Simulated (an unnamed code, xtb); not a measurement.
# C4H8O: 11 structures ranked

11 gas-phase structures of C4H8O, found in a search over its isomers (lower ones may exist). Each was relaxed with GFN2-xTB; where two conformers were screened, the lower at r2SCAN-D4/def2-SVP is listed:

A. `C/C=C(/C)O`, a singlet
B. `CC(C)C=O`, a singlet
C. `C[C@@H]1CCO1`, a singlet
D. `C1CCOC1`, a singlet
E. `C[C@@H]1O[C@@H]1C`, a singlet
F. `CC1(C)CO1`, a singlet
G. `OC1CCC1`, a singlet
H. `CCC(C)=O`, a singlet
I. `C/C=C(\C)O`, a singlet
J. `C[C@H]1O[C@@H]1C`, a singlet
K. `CCCC=O`, a singlet

Estimate their order in r2SCAN-D4/def2-SVP energy at these geometries, lowest first.

Calculated order at r2SCAN-D4/def2-SVP: H (0.000), B (0.300), K (0.336), D (0.523), I (0.574), A (0.582), J (1.072), F (1.087), G (1.087), E (1.143), C (1.201) eV. Less than 1 kcal/mol parts B and K; I and A; J and F; F and G, so the order within those pairs means little.

Energies above the lowest of each column, in eV; the last columns are at B3LYP-D3(BJ)/def2-SVP geometries and were run for some of them only (a dash: not run or not comparable):

| structure | GFN2-xTB | HF/STO-3G | r2SCAN-D4/def2-SVP | B3LYP-D3(BJ)/def2-SVP | CCSD(T)/def2-SVP + ΔMP2/def2-TZVPP |
| --- | --- | --- | --- | --- | --- |
| H | 0.259 | 0.911 | 0.000 | 0.000 | 0.000 |
| B | 0.565 | 1.178 | 0.300 | 0.276 | 0.242 |
| K | 0.605 | 1.206 | 0.336 | 0.298 | 0.298 |
| D | 0.000 | 0.000 | 0.523 | – | – |
| I | 0.611 | 1.739 | 0.574 | – | – |
| A | 0.646 | 1.751 | 0.582 | – | – |
| J | 0.543 | 1.333 | 1.072 | – | – |
| F | 0.535 | 1.353 | 1.087 | – | – |
| G | 0.556 | 1.166 | 1.087 | – | – |
| E | 0.584 | 1.386 | 1.143 | – | – |
| C | 0.637 | 0.820 | 1.201 | – | – |

CCSD(T)/def2-SVP + ΔMP2/def2-TZVPP puts H lowest of those it was run on; GFN2-xTB picks D, HF/STO-3G picks D. Flexible structures stand in one conformer each, not always the lowest. H keeps a small imaginary mode. Frequencies (B3LYP-D3(BJ)/def2-SVP) were run for B, H, K alone. ΔMP2 is the change of the MP2 energy from the smaller to the larger basis.

Over these structures GFN2-xTB departs from r2SCAN-D4/def2-SVP by 0.358 eV on average once a common shift is removed. The r2SCAN-D4/def2-SVP energy: about 4.2 s on a shared host (unnamed code).

Hardware used for the timed runs behind this: 2 threads of AMD EPYC (Zen 3). The machines were shared, and the unnamed code was a development build.
